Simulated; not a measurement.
# A basis-limit estimate, worked out

An elementary step of C$_{2}$H$_{4}$Cl$_{2}$, closed shell (C₂H₄Cl₂ (CC(Cl)Cl) → C₂H₃Cl (C=CCl) + HCl; bonds formed: Cl1–H8; bonds broken: Cl1–C2, C5–H8). “Start” is the structure reached by relaxing down from the saddle towards the reactants; PBE0-D4/def2-TZVP structures. The saddle:

Cl1  (-1.654, -0.936, 1.304)
C2  (-0.318, 0.438, -0.547)
Cl3  (-0.776, -0.211, -2.012)
H4  (-0.955, 1.234, -0.184)
C5  (0.827, 0.012, 0.141)
H6  (1.258, 0.747, 0.816)
H7  (1.518, -0.631, -0.392)
H8  (0.100, -0.653, 0.873)
(Å)

Basis: def2-TZVPP and def2-QZVPP; cores frozen in the correlated methods.

Energies in eV:

| quantity | saddle | start |
| --- | --- | --- |
| Hartree–Fock, triple zeta (X = 3) | -27130.09440 | -27132.94078 |
| Hartree–Fock, quadruple zeta (X = 4) | -27130.91141 | -27133.73581 |
| MP2 correlation, X = 3 | -19.93899 | -19.87315 |
| MP2 correlation, X = 4 | -21.63468 | -21.55613 |
| CCSD(T) correlation, X = 3 | -22.27711 | -22.10736 |

Question: Work out the barrier at the basis limit: extrapolate Hartree–Fock as E(X) = E∞ + A exp(−7.88 √X) and the MP2 correlation as E(X) = E∞ + B X^−2.97 (the exponents that Neese and Valeev fitted for def2-TZVPP and QZVPP), then add CCSD(T) − MP2 in triple zeta.

Answer: Each step is linear, so take the differences first (saddle − start): Hartree–Fock 2.84638 (X = 3) and 2.82440 (X = 4); MP2 correlation -0.06584 and -0.07855; CCSD(T) correlation -0.16975.
Two points give E∞ = E(4) + w [E(4) − E(3)], with w = 1/(exp(7.88 (2 − √3)) − 1) = 0.1377 for Hartree–Fock and w = 1/((4/3)^2.97 − 1) = 0.7407 for the correlation.
Hartree–Fock: 2.82440 + 0.1377 × (-0.02198) = 2.8214 eV.
MP2 correlation: -0.07855 + 0.7407 × (-0.01271) = -0.0880 eV.
CCSD(T) − MP2: -0.16975 − (-0.06584) = -0.1039 eV.
Sum: 2.8214 + (-0.0880) + (-0.1039) = 2.6295 eV, or 60.64 kcal/mol. Plain CCSD(T) in triple zeta gives 2.6766 eV, so the larger basis shifts the result by -0.0471 eV.

T1 diagnostic: at most 0.028. The T1 diagnostic is large here, which may signal multireference character or strong orbital relaxation, so CCSD(T) is less sure.

For scale, one of the runs: CCSD(T)/def2-TZVPP, 202 basis functions, launched by `dft run in.yaml --threads 4 --pin off --events-out ev --progress --plain --max-ram 9574MiB`. Hardware: 4 CPU threads of an Arm Neoverse V1, shared host. Wall time 48 s; peak host memory 2.5 GiB.
